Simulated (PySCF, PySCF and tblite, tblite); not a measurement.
# C₄H₁₀N₂: a scan of pyramidal angle, part 3 of 4

PySCF and tblite. Atoms count from 0. Earlier steps stand in the parts before.

## (14) Couplings, coordinate held at 44.5: B3LYP/pcJ-1+6-31G*

The job: settings as JSON, then the geometry in Å.

```
{"job": {"kind": "j", "xc": "B3LYP", "basis": {"default": "6-31G*", "H": "pcJ-1", "N": "pcJ-1"}, "nuclei": ["H", "N"], "every": 2, "pop": false}, "charge": 0, "multiplicity": 1}
C     -1.868388     0.411041     0.506409
C     -0.682208     0.208354    -0.419417
C      0.105640    -1.105317    -0.160834
C      1.557531    -0.616719    -0.099982
N      1.510945     0.682287    -0.819819
N      0.306316     1.272735    -0.276097
H     -2.598331    -0.380222     0.356766
H     -2.340620     1.368097     0.300027
H     -1.550847     0.397653     1.548512
H     -1.013791     0.236022    -1.462329
H     -0.041008    -1.815168    -0.971144
H     -0.197339    -1.574056     0.774536
H      2.255505    -1.286346    -0.602679
H      1.875684    -0.491038     0.944462
H      2.231380     1.239230    -0.359145
H      0.427555     1.459146     0.725473
```

Standard output:

```text
coarse grid: 12672 points
cycle   1  E = -267.8810147347  dE =  6.037e-01  |g| = 4.533e-01  |ddm| = 3.161e+00
cycle   2  E = -267.8745250771  dE =  6.490e-03  |g| = 4.820e-01  |ddm| = 9.856e-01
cycle   3  E = -267.9334858318  dE = -5.896e-02  |g| = 6.877e-02  |ddm| = 5.277e-01
cycle   4  E = -267.9343206575  dE = -8.348e-04  |g| = 2.220e-02  |ddm| = 7.214e-02
cycle   5  E = -267.9344166987  dE = -9.604e-05  |g| = 8.490e-03  |ddm| = 2.620e-02
cycle   6  E = -267.9344320989  dE = -1.540e-05  |g| = 1.590e-03  |ddm| = 8.111e-03
cycle   7  E = -267.9344326162  dE = -5.173e-07  |g| = 4.883e-04  |ddm| = 1.654e-03
final grid: 120536 points
cycle   8  E = -267.9166210710  dE = -5.909e-05  |g| = 7.083e-03  |ddm| = 2.871e-02
cycle   9  E = -267.9166153631  dE =  5.708e-06  |g| = 8.560e-03  |ddm| = 1.429e-02
cycle  10  E = -267.9166339936  dE = -1.863e-05  |g| = 5.762e-04  |ddm| = 8.087e-03
cycle  11  E = -267.9166340434  dE = -4.979e-08  |g| = 2.958e-04  |ddm| = 7.094e-04
cycle  12  E = -267.9166340612  dE = -1.780e-08  |g| = 8.131e-05  |ddm| = 2.637e-04
cycle  13  E = -267.9166340624  dE = -1.170e-09  |g| = 2.231e-05  |ddm| = 6.977e-05
cycle  14  E = -267.9166340625  dE = -1.038e-10  |g| = 4.005e-06  |ddm| = 1.776e-05
converged SCF energy = -267.9166340625

Indirect spin-spin couplings (Hz)
  i      j    bonds     total        FC       PSO       DSO        SD
  4 N    5 N    1    -10.445   -12.076     0.697     0.039     0.895
  4 N    7 H    4      0.262     0.254    -0.093     0.128    -0.027
  4 N    8 H    4      0.247     0.232    -0.098     0.109     0.004
  4 N    9 H    3      0.346     0.302     0.025    -0.010     0.029
  4 N   10 H    3     -0.014    -0.102     0.002     0.066     0.021
  4 N   11 H    3     -2.690    -2.742    -0.145     0.182     0.014
  4 N   12 H    2     -6.961    -6.968    -0.026     0.037    -0.004
  4 N   13 H    2     -0.045    -0.164     0.002     0.085     0.033
  4 N   14 H    1    -55.897   -53.399    -2.133    -0.348    -0.017
  4 N   15 H    2      0.385     0.438    -0.310     0.140     0.117
  5 N    6 H    3     -6.539    -6.604    -0.087     0.172    -0.021
  5 N    7 H    3     -1.119    -1.111     0.013    -0.046     0.025
  5 N    8 H    3     -1.327    -1.313    -0.026    -0.018     0.031
  5 N    9 H    2     -5.184    -5.350     0.151    -0.012     0.026
  5 N   10 H    3     -0.374    -0.490    -0.074     0.165     0.025
  5 N   11 H    3      0.002    -0.129    -0.006     0.123     0.014
  5 N   12 H    3     -2.723    -2.864    -0.092     0.227     0.006
  5 N   13 H    3     -0.266    -0.322    -0.028     0.028     0.056
  5 N   14 H    2     -0.624    -0.312    -0.365     0.036     0.017
  5 N   15 H    1    -56.776   -54.059    -2.196    -0.440    -0.082
  6 H    7 H    2    -14.434   -13.870     2.107    -2.670         -
  6 H    8 H    2    -14.127   -13.616     2.017    -2.528         -
  6 H    9 H    3      3.511     3.633     0.183    -0.305         -
  6 H   10 H    4     -0.349    -0.279     0.016    -0.086         -
  6 H   11 H    4      0.159    -0.032    -0.538     0.729         -
  6 H   13 H    5     -0.286     0.004     0.664    -0.954         -
  6 H   15 H    4     -1.027    -0.514     1.096    -1.610         -
  7 H    8 H    2    -12.943   -12.412     1.988    -2.519         -
  7 H    9 H    3      3.411     3.538     0.136    -0.263         -
  7 H   10 H    4     -0.664    -0.184     1.108    -1.587         -
  7 H   11 H    4      0.184     0.661     1.069    -1.547         -
  7 H   12 H    5      0.324     0.714     1.093    -1.484         -
  7 H   13 H    5     -0.340    -0.051     0.772    -1.061         -
  7 H   14 H    5     -0.159    -0.010     1.120    -1.269         -
  7 H   15 H    4     -0.253    -0.232    -0.181     0.160         -
  8 H    9 H    3     12.496    13.447     1.813    -2.764         -
  8 H   10 H    4     -0.614    -0.148     0.954    -1.420         -
  8 H   12 H    5     -0.327     0.021     0.846    -1.194         -
  8 H   14 H    5     -0.212    -0.076     0.783    -0.920         -
  9 H   10 H    3      9.968     9.739    -0.543     0.772         -
  9 H   11 H    3      5.933     6.717     1.426    -2.210         -
  9 H   12 H    4     -0.776    -0.403     0.829    -1.202         -
  9 H   13 H    4     -0.881    -0.302     1.530    -2.109         -
  9 H   14 H    4     -0.342    -0.146     2.232    -2.428         -
  9 H   15 H    3     14.082    14.630     2.801    -3.348         -
 10 H   11 H    2    -12.420   -12.025     1.780    -2.174         -
 10 H   12 H    3      9.751     9.699    -0.247     0.300         -
 10 H   13 H    3      9.440    10.309     1.541    -2.410         -
 10 H   14 H    4     -1.107    -0.706     1.981    -2.382         -
 10 H   15 H    4     -0.913    -0.335     1.691    -2.270         -
 11 H   12 H    3      0.873     1.452     0.981    -1.560         -
 11 H   13 H    3     10.428    10.281    -0.424     0.571         -
 11 H   14 H    4      0.710     1.135     1.512    -1.936         -
 11 H   15 H    4     -0.451    -0.281    -0.031    -0.139         -
 12 H   13 H    2     -9.358    -8.821     1.631    -2.168         -
 12 H   14 H    3     -0.064     0.265     1.081    -1.410         -
 12 H   15 H    4     -1.349    -0.773     1.519    -2.095         -
 13 H   14 H    3      7.681     7.599    -0.634     0.716         -
 13 H   15 H    4      0.153    -0.042    -1.480     1.676         -
 14 H   15 H    3      5.848     5.650    -0.489     0.686         -
```

It took 68 s on 1 thread of Arm Neoverse N1, shared host; peak memory 0.9 GiB.

In short: HOMO -5.94 eV, LUMO 0.85 eV; dipole 2.43 D.

## (15) Couplings, coordinate held at -0: B3LYP/pcJ-1+6-31G*

The job: settings as JSON, then the geometry in Å.

```
{"job": {"kind": "j", "xc": "B3LYP", "basis": {"default": "6-31G*", "H": "pcJ-1", "N": "pcJ-1"}, "nuclei": ["H", "N"], "every": 2, "pop": false}, "charge": 0, "multiplicity": 1}
C     -1.953011     0.399168     0.368480
C     -0.628562     0.235399    -0.354115
C      0.133754    -1.059869     0.017406
C      1.612686    -0.674572    -0.174394
N      1.546762     0.744906    -0.398908
N      0.312290     1.312327    -0.048395
H     -2.632194    -0.403717     0.093142
H     -2.405830     1.350509     0.101354
H     -1.805673     0.375046     1.447152
H     -0.787143     0.261385    -1.438746
H     -0.160142    -1.899430    -0.607853
H     -0.064811    -1.316880     1.058923
H      2.059834    -1.177759    -1.038717
H      2.207047    -0.937942     0.717392
H      2.274427     1.319187    -0.764928
H      0.279031     1.479360     0.970218
```

Standard output:

```text
coarse grid: 12672 points
cycle   1  E = -267.8818574242  dE =  6.760e-01  |g| = 4.394e-01  |ddm| = 3.216e+00
cycle   2  E = -267.8713239262  dE =  1.053e-02  |g| = 4.939e-01  |ddm| = 9.349e-01
cycle   3  E = -267.9319338923  dE = -6.061e-02  |g| = 5.766e-02  |ddm| = 4.966e-01
cycle   4  E = -267.9324474979  dE = -5.136e-04  |g| = 2.362e-02  |ddm| = 6.235e-02
cycle   5  E = -267.9325591551  dE = -1.117e-04  |g| = 7.059e-03  |ddm| = 2.448e-02
cycle   6  E = -267.9325695774  dE = -1.042e-05  |g| = 1.267e-03  |ddm| = 6.832e-03
cycle   7  E = -267.9325699218  dE = -3.444e-07  |g| = 4.116e-04  |ddm| = 1.530e-03
final grid: 120536 points
cycle   8  E = -267.9146780688  dE = -5.456e-05  |g| = 6.943e-03  |ddm| = 2.438e-02
cycle   9  E = -267.9146725492  dE =  5.520e-06  |g| = 8.411e-03  |ddm| = 1.374e-02
cycle  10  E = -267.9146903094  dE = -1.776e-05  |g| = 5.186e-04  |ddm| = 7.761e-03
cycle  11  E = -267.9146903460  dE = -3.661e-08  |g| = 2.880e-04  |ddm| = 6.089e-04
cycle  12  E = -267.9146903632  dE = -1.719e-08  |g| = 5.361e-05  |ddm| = 2.394e-04
cycle  13  E = -267.9146903637  dE = -5.231e-10  |g| = 1.586e-05  |ddm| = 5.951e-05
converged SCF energy = -267.9146903637

Indirect spin-spin couplings (Hz)
  i      j    bonds     total        FC       PSO       DSO        SD
  4 N    5 N    1     -6.239    -7.188     0.341     0.045     0.562
  4 N    6 H    4     -0.609    -0.648    -0.112     0.147     0.004
  4 N    7 H    4      0.310     0.277    -0.078     0.127    -0.016
  4 N    8 H    4      0.199     0.185    -0.086     0.098     0.002
  4 N    9 H    3      0.311     0.218     0.069    -0.002     0.026
  4 N   10 H    3     -3.437    -3.522    -0.080     0.151     0.014
  4 N   11 H    3     -0.277    -0.287    -0.121     0.110     0.021
  4 N   12 H    2     -1.857    -1.894    -0.009     0.038     0.009
  4 N   13 H    2     -1.751    -1.781    -0.049     0.054     0.025
  4 N   14 H    1   -116.231  -113.466    -1.899    -0.454    -0.412
  4 N   15 H    2     -0.288    -0.341    -0.200     0.105     0.148
  5 N    6 H    3     -7.186    -7.256    -0.081     0.171    -0.020
  5 N    7 H    3     -1.105    -1.100     0.021    -0.046     0.019
  5 N    8 H    3     -1.449    -1.445    -0.014    -0.019     0.029
  5 N    9 H    2     -4.816    -4.918     0.092    -0.012     0.023
  5 N   10 H    3     -0.969    -1.113    -0.064     0.194     0.014
  5 N   11 H    3      0.283     0.149     0.034     0.065     0.035
  5 N   12 H    3     -1.874    -1.941    -0.139     0.203     0.002
  5 N   13 H    3      0.519     0.461    -0.084     0.139     0.003
  5 N   14 H    2    -12.302   -12.038    -0.436     0.216    -0.044
  5 N   15 H    1    -59.966   -57.471    -2.070    -0.434     0.009
  6 H    7 H    2    -14.395   -13.835     2.116    -2.676         -
  6 H    8 H    2    -14.218   -13.704     2.028    -2.542         -
  6 H    9 H    3      3.242     3.357     0.158    -0.274         -
  6 H   12 H    5     -0.274     0.009     0.717    -1.000         -
  6 H   14 H    5      0.704     0.979     1.420    -1.695         -
  6 H   15 H    4     -0.947    -0.444     1.118    -1.622         -
  7 H    8 H    2    -12.999   -12.470     2.003    -2.532         -
  7 H    9 H    3      3.379     3.512     0.136    -0.269         -
  7 H   10 H    4     -1.072    -0.594     1.068    -1.547         -
  7 H   11 H    4     -0.196     0.266     1.046    -1.509         -
  7 H   12 H    5     -0.164     0.182     0.979    -1.325         -
  7 H   14 H    5     -0.188    -0.036     1.184    -1.336         -
  7 H   15 H    4     -0.214    -0.189    -0.113     0.088         -
  8 H    9 H    3     12.088    13.033     1.807    -2.752         -
  8 H   10 H    4     -0.519    -0.157     0.712    -1.074         -
  8 H   11 H    4      0.160    -0.325    -1.263     1.747         -
  8 H   12 H    5     -0.300     0.059     0.957    -1.317         -
  9 H   10 H    3      6.807     6.681    -0.294     0.421         -
  9 H   11 H    3      9.423    10.312     1.635    -2.523         -
  9 H   12 H    4     -0.302    -0.192     0.057    -0.167         -
  9 H   13 H    4     -1.008    -0.453     1.471    -2.026         -
  9 H   14 H    4     -0.440    -0.312     1.332    -1.460         -
  9 H   15 H    3     13.004    13.521     2.833    -3.350         -
 10 H   11 H    2    -12.610   -12.236     1.740    -2.114         -
 10 H   12 H    3     10.750    10.649    -0.301     0.401         -
 10 H   13 H    3      2.360     2.988     1.122    -1.750         -
 10 H   15 H    4     -1.031    -0.444     1.553    -2.140         -
 11 H   12 H    3      6.534     7.326     1.422    -2.213         -
 11 H   13 H    3     11.696    11.540    -0.477     0.632         -
 11 H   15 H    4     -0.186    -0.200    -0.657     0.671         -
 12 H   13 H    2     -6.633    -6.135     1.618    -2.115         -
 12 H   14 H    3      0.359     0.462     0.915    -1.019         -
 12 H   15 H    4      0.646     1.132     1.883    -2.369         -
 13 H   14 H    3     -2.222    -2.002     1.611    -1.831         -
 13 H   15 H    4      0.988     1.153    -0.007    -0.158         -
 14 H   15 H    3     -0.524    -0.464     2.609    -2.670         -
```

Wall time 66 s (1 thread of Arm Neoverse N1, shared host); peak memory 0.93 GiB.

This run: HOMO -5.11 eV, LUMO 1.28 eV; dipole 1.12 D.

## (16) Couplings, coordinate held at -45.3: B3LYP/pcJ-1+6-31G*

The job: settings as JSON, then the geometry in Å.

```
{"job": {"kind": "j", "xc": "B3LYP", "basis": {"default": "6-31G*", "H": "pcJ-1", "N": "pcJ-1"}, "nuclei": ["H", "N"], "every": 2, "pop": false}, "charge": 0, "multiplicity": 1}
C     -1.845732     0.396930     0.481986
C     -0.600465     0.278702    -0.380083
C      0.162326    -1.058519    -0.204227
C      1.599762    -0.596917     0.078816
N      1.683661     0.818517    -0.352463
N      0.370854     1.332339    -0.073884
H     -2.571846    -0.360555     0.196820
H     -2.294554     1.378460     0.350986
H     -1.597650     0.264243     1.534004
H     -0.879900     0.409102    -1.434897
H      0.110239    -1.663681    -1.108534
H     -0.239437    -1.639988     0.623981
H      2.355675    -1.188029    -0.436424
H      1.811931    -0.625515     1.152695
H      1.613594     0.730532    -1.371133
H      0.339814     1.552713     0.921109
```

Standard output:

```text
coarse grid: 12672 points
cycle   1  E = -267.8919598610  dE =  5.997e-01  |g| = 4.352e-01  |ddm| = 3.149e+00
cycle   2  E = -267.8917256131  dE =  2.342e-04  |g| = 4.375e-01  |ddm| = 8.620e-01
cycle   3  E = -267.9402785111  dE = -4.855e-02  |g| = 6.472e-02  |ddm| = 4.406e-01
cycle   4  E = -267.9410488045  dE = -7.703e-04  |g| = 1.928e-02  |ddm| = 6.736e-02
cycle   5  E = -267.9411081750  dE = -5.937e-05  |g| = 9.653e-03  |ddm| = 2.177e-02
cycle   6  E = -267.9411267664  dE = -1.859e-05  |g| = 1.318e-03  |ddm| = 7.437e-03
cycle   7  E = -267.9411271068  dE = -3.404e-07  |g| = 4.544e-04  |ddm| = 1.337e-03
final grid: 120536 points
cycle   8  E = -267.9229095424  dE = -5.758e-05  |g| = 6.826e-03  |ddm| = 2.755e-02
cycle   9  E = -267.9229044615  dE =  5.081e-06  |g| = 8.149e-03  |ddm| = 1.318e-02
cycle  10  E = -267.9229214279  dE = -1.697e-05  |g| = 6.029e-04  |ddm| = 7.522e-03
cycle  11  E = -267.9229214760  dE = -4.810e-08  |g| = 3.635e-04  |ddm| = 7.661e-04
cycle  12  E = -267.9229215017  dE = -2.566e-08  |g| = 6.696e-05  |ddm| = 2.750e-04
cycle  13  E = -267.9229215024  dE = -7.822e-10  |g| = 1.798e-05  |ddm| = 5.891e-05
converged SCF energy = -267.9229215024

Indirect spin-spin couplings (Hz)
  i      j    bonds     total        FC       PSO       DSO        SD
  4 N    5 N    1     -9.832   -10.944     0.294     0.039     0.779
  4 N    9 H    3      0.282     0.181    -0.022     0.076     0.047
  4 N   10 H    3      0.094    -0.035    -0.009     0.111     0.028
  4 N   11 H    3     -0.462    -0.589    -0.079     0.180     0.026
  4 N   12 H    2     -2.743    -2.711    -0.086     0.053     0.001
  4 N   13 H    2     -4.112    -4.222     0.071     0.022     0.018
  4 N   14 H    1    -58.283   -55.707    -2.213    -0.382     0.017
  4 N   15 H    2     -4.407    -4.279    -0.248     0.082     0.038
  5 N    6 H    3     -5.801    -5.857    -0.098     0.171    -0.017
  5 N    7 H    3     -1.083    -1.045    -0.016    -0.049     0.028
  5 N    8 H    3     -1.347    -1.348    -0.012    -0.014     0.028
  5 N    9 H    2     -7.078    -7.269     0.162    -0.014     0.043
  5 N   10 H    3     -0.412    -0.500    -0.090     0.154     0.024
  5 N   11 H    3     -0.316    -0.435    -0.018     0.129     0.008
  5 N   12 H    3     -2.223    -2.369    -0.082     0.221     0.006
  5 N   13 H    3      0.409     0.316    -0.003     0.051     0.046
  5 N   14 H    2     -0.902    -0.786    -0.187    -0.005     0.076
  5 N   15 H    1    -69.711   -67.115    -2.066    -0.428    -0.103
  6 H    7 H    2    -14.518   -13.959     2.097    -2.655         -
  6 H    8 H    2    -14.028   -13.509     2.019    -2.538         -
  6 H    9 H    3      3.487     3.586     0.139    -0.239         -
  6 H   10 H    4     -0.385    -0.291     0.069    -0.163         -
  6 H   11 H    4      0.222     0.018    -0.576     0.781         -
  6 H   13 H    5     -0.305    -0.019     0.642    -0.928         -
  6 H   14 H    5     -0.462    -0.139     0.880    -1.203         -
  6 H   15 H    4     -0.972    -0.448     1.121    -1.645         -
  7 H    8 H    2    -12.888   -12.355     1.990    -2.523         -
  7 H    9 H    3      3.414     3.539     0.133    -0.258         -
  7 H   10 H    4     -0.575    -0.089     1.116    -1.602         -
  7 H   11 H    4      0.296     0.778     1.068    -1.550         -
  7 H   12 H    5      0.327     0.720     1.095    -1.488         -
  7 H   13 H    5     -0.323    -0.032     0.755    -1.047         -
  7 H   14 H    5     -0.207    -0.007     0.902    -1.103         -
  7 H   15 H    4     -0.180    -0.223    -0.467     0.510         -
  8 H    9 H    3     12.108    13.053     1.808    -2.753         -
  8 H   10 H    4     -0.637    -0.160     0.971    -1.447         -
  8 H   12 H    5     -0.317     0.032     0.841    -1.190         -
  8 H   14 H    5     -0.214     0.078     1.272    -1.564         -
  9 H   10 H    3     10.709    10.484    -0.550     0.775         -
  9 H   11 H    3      5.709     6.470     1.371    -2.132         -
  9 H   12 H    4     -0.802    -0.420     0.834    -1.216         -
  9 H   13 H    4     -0.805    -0.222     1.516    -2.099         -
  9 H   15 H    3     11.825    12.345     2.709    -3.228         -
 10 H   11 H    2    -12.645   -12.278     1.774    -2.140         -
 10 H   12 H    3      9.857     9.804    -0.236     0.289         -
 10 H   13 H    3      9.030     9.896     1.531    -2.397         -
 10 H   14 H    4     -0.258    -0.198    -0.612     0.552         -
 10 H   15 H    4     -0.842    -0.300     1.787    -2.329         -
 11 H   12 H    3      1.334     1.926     0.995    -1.586         -
 11 H   13 H    3     10.754    10.618    -0.407     0.544         -
 11 H   14 H    4     -1.033    -0.415     1.475    -2.094         -
 11 H   15 H    4     -0.488    -0.255     0.265    -0.499         -
 12 H   13 H    2    -13.091   -12.551     1.618    -2.158         -
 12 H   14 H    3      4.930     4.910    -0.206     0.225         -
 12 H   15 H    4     -1.222    -0.690     1.676    -2.208         -
 13 H   14 H    3     13.099    13.758     2.751    -3.411         -
 14 H   15 H    3     14.698    14.661     4.264    -4.226         -
```

Run time: 66 s. Hardware: 1 thread of Arm Neoverse N1, shared host; peak memory 0.86 GiB.

Key values: HOMO -6.37 eV, LUMO 1.06 eV; dipole 2.37 D.

(Continued in part 4 of 4.)
